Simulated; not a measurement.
# CHF₂+: energies up the ladder, part 2 of 2

The task, for CHF₂+: energies up the ladder. Charge +1.

Gaussian bases.

## 7. Single point, B3LYP-D4/def2-TZVPP

input.yaml

```yaml
crystal:
  periodic: [false, false, false]
  atoms:
    - { symbol: F, position_ang: [-1.05113746, -0.18874666, -0.03110928] }
    - { symbol: C, position_ang: [-0.00267849, 0.4487979, -0.00060939] }
    - { symbol: F, position_ang: [1.05293767, -0.17642433, 0.03736977] }
    - { symbol: H, position_ang: [-0.00889172, 1.54585309, -0.0071111] }
total_charge: 1
basis:
  gaussian: { orbitals: def2-TZVPP }
hamiltonian:
  xc: { name: B3LYP }
  dispersion: d4
```

Run with:

```bash
$ dft run input.yaml --threads 2 --pin off --max-ram 5120MiB --backend cpu --events-out ev --progress --plain --runs-dir out
```

Output:

```text
Warning: RAYON_NUM_THREADS=2 ignored (pool sized by the plan → 2); use --threads N
Engine: dft, x86_64-unknown-linux-gnu
Functional definition: B3LYP
  parameter a0 = 0.2
  parameter ax = 0.72
  parameter ac = 0.81
  exchange = (1 - a0 - ax)*slater_x + ax*b88_x + a0*exact_x
  correlation = (1 - ac)*vwn_rpa_c + ac*lyp_c
551 factors; their error is unknown
mean field evaluation 1: about -6472.6194 eV, gradient 7.3e1 eV
mean field evaluation 2: about -6462.7157 eV, gradient 1.1e2 eV
mean field evaluation 4: about -6479.0889 eV, gradient 1.7e0 eV
mean field evaluation 8: about -6479.1095 eV, gradient 3.5e-2 eV
mean field evaluation 16: about -6479.1095 eV, gradient 5.8e-6 eV
mean field -6479.10950268 eV, -238.1028825255 hartree, gradient 5.8e-6 eV, S^2 0.000000; 0 other end points of the search recorded, 0 dependent functions left out
reference -6479.10964569 eV, -238.1028877808 hartree; 12, 12 occupied and 95, 95 virtual orbitals, 551 factors
Total energy: -6479.14366468 eV, -238.1041379558 hartree
```

It took 1.7 s on 2 threads of Intel Xeon at 2.50GHz (Skylake/Cascade Lake), shared host; peak memory 0.14 GiB.

## 8. Single point, wB97M-V/def2-TZVPP

input.yaml: that of step 7 with these lines changed.

```diff
@@ -11,3 +11,2 @@
 hamiltonian:
-  xc: { name: B3LYP }
-  dispersion: d4
+  xc: { name: wB97M-V }
```

Run with:

```bash
$ dft run input.yaml --threads 2 --pin off --max-ram 5120MiB --backend cpu --events-out ev --progress --plain --runs-dir out
```

Output, shortened:

```text
Warning: RAYON_NUM_THREADS=2 ignored (pool sized by the plan → 2); use --threads N
[...]
Functional definition: wB97M-V
[...]
  gx(w, u) = 1 - cx + cx01*u + cx10*w
  gss(w, u) = css00 + css04*u^4 + css10*w + css20*w^2 + css43*w^4*u^3
  gos(w, u) = cos00 + cos10*w + (cos20 + cos21*u)*w^2 + (cos60 + cos61*u)*w^6
[...]
      + integral(e_c_pw_mod_opposite_spin*gos(b97_w_opposite, b97_u_opposite)) + vv10(b, c)
551 factors; their error is unknown
114 factors; integrals over basis functions are off by at most 9.3e-6 eV
[...]
mean field -6477.52239374 eV, -238.0445573476 hartree, gradient 3.1e-5 eV, S^2 0.000000; 0 other end points of the search recorded, 0 dependent functions left out
reference -6477.52241630 eV, -238.0445581766 hartree; 12, 12 occupied and 95, 95 virtual orbitals, 551 factors
Total energy: -6477.52241630 eV, -238.0445581766 hartree
```

Wall time 4 s (2 threads of Intel Xeon at 2.50GHz (Skylake/Cascade Lake), shared host); peak memory 0.18 GiB.

## 9. Single point, B2PLYP/def2-TZVPP

input.yaml: that of step 8 with these lines changed.

```diff
@@ -11,2 +11,2 @@
 hamiltonian:
-  xc: { name: wB97M-V }
+  xc: { name: B2PLYP }
```

Run with:

```bash
$ dft run input.yaml --threads 2 --pin off --max-ram 5120MiB --backend cpu --events-out ev --progress --plain --runs-dir out
```

Output, shortened:

```text
Warning: RAYON_NUM_THREADS=2 ignored (pool sized by the plan → 2); use --threads N
[...]
Functional definition: B2PLYP
[...]
700 factors; integrals over basis functions are off by at most 1.1e-3 eV
[...]
mean field -6469.89834776 eV, -237.7643788257 hartree, gradient 1.2e-6 eV, S^2 0.000000; 0 other end points of the search recorded, 0 dependent functions left out
3 core orbitals not correlated: weight in the atoms' cores, before any rotation towards them, 1.000 or more for the frozen orbitals, at most 0.000 for the correlated occupied ones
reference -6469.89843805 eV, -237.7643821436 hartree; 9, 9 occupied and 95, 95 virtual orbitals, 700 factors
second order -20.49754925 eV of doubles, -0.00000000 eV of singles
Total energy: -6475.43277635 eV, -237.9677653247 hartree
```

Run time: 2.6 s. Hardware: 2 threads of Intel Xeon at 2.50GHz (Skylake/Cascade Lake), shared host; peak memory 0.14 GiB.

## 10. Single point, LDA/def2-TZVPP

input.yaml: that of step 9 with these lines changed.

```diff
@@ -11,2 +11,2 @@
 hamiltonian:
-  xc: { name: B2PLYP }
+  xc: lda
```

Run with:

```bash
$ dft run input.yaml --threads 2 --pin off --max-ram 5120MiB --backend cpu --events-out ev --progress --plain --runs-dir out
```

Output:

```text
Warning: RAYON_NUM_THREADS=2 ignored (pool sized by the plan → 2); use --threads N
[... 1 set-up line as earlier in the session ...]
Functional definition: SPW92
  exchange = slater_x
  correlation = pw_c
551 factors; their error is unknown
mean field evaluation 1: about -6428.0514 eV, gradient 7.5e1 eV
mean field evaluation 2: about -6411.0002 eV, gradient 1.3e2 eV
mean field evaluation 4: about -6435.0139 eV, gradient 3.3e0 eV
mean field evaluation 8: about -6435.0239 eV, gradient 3.8e-2 eV
mean field evaluation 16: about -6435.0239 eV, gradient 1.2e-5 eV
mean field -6435.02392913 eV, -236.4827675797 hartree, gradient 1.2e-5 eV, S^2 0.000000; 0 other end points of the search recorded, 0 dependent functions left out
reference -6435.02394754 eV, -236.4827682562 hartree; 12, 12 occupied and 95, 95 virtual orbitals, 551 factors
Total energy: -6435.02394754 eV, -236.4827682562 hartree
```

Run time: 0.83 s. Hardware: 2 threads of Intel Xeon at 2.50GHz (Skylake/Cascade Lake), shared host; peak memory 0.1 GiB.

## 11. Single point, PBE0-D4/def2-SVP

input.yaml: that of step 10 with these lines changed.

```diff
@@ -9,4 +9,5 @@
 basis:
-  gaussian: { orbitals: def2-TZVPP }
+  gaussian: { orbitals: def2-SVP }
 hamiltonian:
-  xc: lda
+  xc: pbe0
+  dispersion: d4
```

Run with:

```bash
$ dft run input.yaml --threads 2 --pin off --max-ram 5120MiB --backend cpu --events-out ev --progress --plain --runs-dir out
```

Output:

```text
Warning: RAYON_NUM_THREADS=2 ignored (pool sized by the plan → 2); use --threads N
[... 2 set-up lines as earlier in the session ...]
  parameter a = 0.25
[... 2 set-up lines as earlier in the session ...]
  exchange = (1 - a)*pbe_x(kappa = kappa, mu = beta*pi^2/3) + a*exact_x
[... 1 set-up line as earlier in the session ...]
512 factors; their error is unknown
mean field evaluation 1: about -6459.8563 eV, gradient 5.9e1 eV
mean field evaluation 2: about -6453.7192 eV, gradient 8.8e1 eV
mean field evaluation 4: about -6464.9033 eV, gradient 8.8e-1 eV
mean field evaluation 8: about -6464.9158 eV, gradient 1.0e-1 eV
mean field -6464.91586567 eV, -237.5812759858 hartree, gradient 1.4e-5 eV, S^2 0.000000; 0 other end points of the search recorded, 0 dependent functions left out
reference -6464.91587579 eV, -237.5812763580 hartree; 12, 12 occupied and 35, 35 virtual orbitals, 512 factors
Total energy: -6464.93297402 eV, -237.5819047062 hartree
```

It took 0.74 s on 2 threads of Intel Xeon at 2.50GHz (Skylake/Cascade Lake), shared host; peak memory 0.095 GiB.

## 12. Single point, PBE-D4/def2-SVP

input.yaml: that of step 11 with these lines changed.

```diff
@@ -11,3 +11,3 @@
 hamiltonian:
-  xc: pbe0
+  xc: pbe
   dispersion: d4
```

Run with:

```bash
$ dft run input.yaml --threads 2 --pin off --max-ram 5120MiB --backend cpu --events-out ev --progress --plain --runs-dir out
```

Output, shortened:

```text
Warning: RAYON_NUM_THREADS=2 ignored (pool sized by the plan → 2); use --threads N
[... 6 set-up lines as earlier in the session ...]
512 factors; their error is unknown
mean field evaluation 1: about -6458.8746 eV, gradient 6.6e1 eV
mean field evaluation 2: about -6443.5414 eV, gradient 1.2e2 eV
mean field evaluation 4: about -6465.0807 eV, gradient 2.1e0 eV
mean field evaluation 8: about -6465.0603 eV, gradient 2.4e-2 eV
mean field -6465.06028038 eV, -237.5865831287 hartree, gradient 1.6e-5 eV, S^2 0.000000; 0 other end points of the search recorded, 0 dependent functions left out
reference -6465.06029406 eV, -237.5865836316 hartree; 12, 12 occupied and 35, 35 virtual orbitals, 512 factors
Total energy: -6465.08143894 eV, -237.5873606916 hartree
```

It took 0.62 s on 2 threads of Intel Xeon at 2.50GHz (Skylake/Cascade Lake), shared host; peak memory 0.089 GiB.

## 13. Single point, CCSD(T)/def2-TZVPP

input.yaml: that of step 12 with these lines changed.

```diff
@@ -9,5 +9,4 @@
 basis:
-  gaussian: { orbitals: def2-SVP }
-hamiltonian:
-  xc: pbe
-  dispersion: d4
+  gaussian: { orbitals: def2-TZVPP }
+correlation:
+  method: ccsd_t
```

Run with:

```bash
$ dft run input.yaml --threads 2 --pin off --max-ram 5120MiB --backend cpu --events-out ev --progress --plain --runs-dir out
```

Output, shortened:

```text
Warning: RAYON_NUM_THREADS=2 ignored (pool sized by the plan → 2); use --threads N
[...]
Functional definition: HF
[...]
700 factors; integrals over basis functions are off by at most 1.1e-3 eV
[...]
mean field -6450.98520697 eV, -237.0693337215 hartree, gradient 1.1e-6 eV, S^2 0.000000; 0 other end points of the search recorded, 0 dependent functions left out
3 core orbitals not correlated: weight in the atoms' cores, before any rotation towards them, 1.000 or more for the frozen orbitals, at most 0.000 for the correlated occupied ones
reference -6450.98520697 eV, -237.0693337215 hartree; 9, 9 occupied and 95, 95 virtual orbitals, 700 factors
second order -17.09557558 eV of doubles, -0.00000000 eV of singles
cycle   1  -16.78297652 eV  change    3.1e-1 eV  update   9.9e-2
[...]
cycle   8  -17.27403448 eV  change    1.6e-5 eV  update   2.2e-5
perturbative correction -0.57839775 eV, -0.0212557254 hartree
Total energy: -6468.83763921 eV, -237.7253985052 hartree
```

It took 4.9 s on 2 threads of Intel Xeon at 2.50GHz (Skylake/Cascade Lake), shared host; peak memory 0.35 GiB.

## 14. Single point, CCSD(T)/def2-QZVPP

input.yaml: that of step 13 with these lines changed.

```diff
@@ -9,3 +9,3 @@
 basis:
-  gaussian: { orbitals: def2-TZVPP }
+  gaussian: { orbitals: def2-QZVPP.json }
 correlation:
```

Run with:

```bash
$ dft run input.yaml --threads 2 --pin off --max-ram 5120MiB --backend cpu --events-out ev --progress --plain --runs-dir out
```

Output, shortened:

```text
Warning: RAYON_NUM_THREADS=2 ignored (pool sized by the plan → 2); use --threads N
[...]
[... 1 set-up line as earlier in the session ...]
[...]
1266 factors; integrals over basis functions are off by at most 1.2e-3 eV
[...]
mean field -6451.27915220 eV, -237.0801360092 hartree, gradient 2.1e-6 eV, S^2 0.000000; 0 other end points of the search recorded, 0 dependent functions left out
3 core orbitals not correlated: weight in the atoms' cores, before any rotation towards them, 1.000 or more for the frozen orbitals, at most 0.000 for the correlated occupied ones
reference -6451.27915220 eV, -237.0801360092 hartree; 9, 9 occupied and 189, 189 virtual orbitals, 1266 factors
second order -18.60329612 eV of doubles, -0.00000000 eV of singles
cycle   1  -18.13420086 eV  change    4.7e-1 eV  update   9.8e-2
[...]
cycle   9  -18.63377543 eV  change   -1.1e-5 eV  update   6.9e-6
perturbative correction -0.66562297 eV, -0.0244611929 hartree
Total energy: -6470.57855059 eV, -237.7893758186 hartree
```

It took 31 s on 2 threads of Intel Xeon at 2.50GHz (Skylake/Cascade Lake), shared host; peak memory 1.4 GiB.

## 15. Extrapolation to the basis-set limit

CCSD(T)/CBS estimate, frozen core: CCSD(T) correlation extrapolated, from def2-TZVPP and def2-QZVPP: mean field -6451.3196 eV, total -6471.6909 eV. The exponents are 7.88 (mean field) and 2.97 (correlation).

## 16. Geometries side by side

```csv
level,F1–C2 (Å),C2–F3 (Å),rotational constants (MHz),highest frequency (cm⁻¹),CPU time
PBE0-D4/def2-TZVPP,1.2275,1.2275,"82951, 12004, 10487",3147,27 s
```

Constants are for the commonest isotopes at the equilibrium geometry; times are CPU times of the relaxations.

## 17. Total energies

```csv
level,energy (eV),CPU time
PBE-D4/def2-TZVPP,-6472.8667,2.1 s
r2SCAN-D4/def2-TZVPP,-6476.3495,3.8 s
B3LYP-D4/def2-TZVPP,-6479.1437,2.7 s
wB97M-V/def2-TZVPP,-6477.5224,6.8 s
B2PLYP/def2-TZVPP,-6475.4328,4.4 s
LDA/def2-TZVPP,-6435.0239,1.2 s
PBE0-D4/def2-SVP,-6464.9330,1.1 s
PBE-D4/def2-SVP,-6465.0814,0.93 s
CCSD(T)/def2-TZVPP,-6468.8376,8.8 s
CCSD(T)/def2-QZVPP,-6470.5786,54 s
CCSD(T)/CBS,-6471.6909,-
```

## 18. Results

The summary covers parts 1 to 2.

| quantity | value |
| --- | --- |
| F1–C2 at PBE0-D4/def2-TZVPP | 1.227 Å |
| C2–F3 at PBE0-D4/def2-TZVPP | 1.227 Å |
| frequencies at PBE0-D4/def2-TZVPP | 676 to 3147 cm⁻¹ |
| energy at CCSD(T)/CBS | -6471.691 eV |

**Reading.** No mode is imaginary, so the geometry is a minimum. These totals serve in differences with atoms or fragments at the same level; alone they don't rank the methods.
